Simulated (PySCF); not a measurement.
Consider 1,1-dimethylallene, `C=C=C(C)C` (C5H8). Numbering: `[CH2:1]=[C:2]=[C:3]([CH3:4])[CH3:5]`

Energies: ωB97X-D3(BJ)/ma-def2-TZVP (PySCF, density fitting, integration grid level 2) on PBE0-D3(BJ)/def2-SVP structures. ωB97X-D3(BJ) is ωB97X-V with D3(BJ) in place of VV10. Thermal corrections: PBE0-D3(BJ)/def2-SVP frequencies, unscaled, ideal gas at 298.15 K and 1 bar, quasi-RRHO entropy.

Task: What are the vertical and the adiabatic ionisation energy for forming the radical cation?

Result: 8.99 eV vertical and 8.61 eV adiabatic, the latter with zero-point energy.

Task: Where does the unpaired spin of the relaxed radical cation sit?

Result: C2 (alkene carbon) 0.38, C3 (alkene carbon) 0.31, C1 (alkene carbon) 0.14 (intrinsic atomic orbital populations).

Task: What oxidation potential follows in water (IEF-PCM), given that Fc+/Fc comes at 4.52 V absolute with this functional and basis?

Result: In the gas phase ΔG of oxidation is 8.577 eV, and solvation is -9.2 kJ/mol for the parent and -232.0 kJ/mol for the product, so the absolute potential is 6.27 V, or 1.75 V against Fc+/Fc. Fc+/Fc in water, 4.52 V, is ωB97X-D3(BJ)/ma-def2-TZVP on PBE0-D3(BJ)/def2-SVP structures with GFN2-xTB thermal terms. Benchmark calculations put it near 5.0 V in acetonitrile and DMSO, so it is about 0.5 V low, and the value against it can read up to that much too high. The solvent is electrostatics only, on gas-phase structures; the absolute scale refers to an electron at rest in vacuum.

Task: How far is −ε(HOMO) from the vertical value by ΔSCF?

Result: −ε(HOMO) = 9.22 eV, which is 0.23 eV above the ΔSCF value.

Time and hardware: the PySCF run behind this (13 atoms in its input) took 12 min of wall time on one thread of Intel Xeon Platinum 8488C, with a peak memory of 0.82 GiB. The host was shared with other jobs.
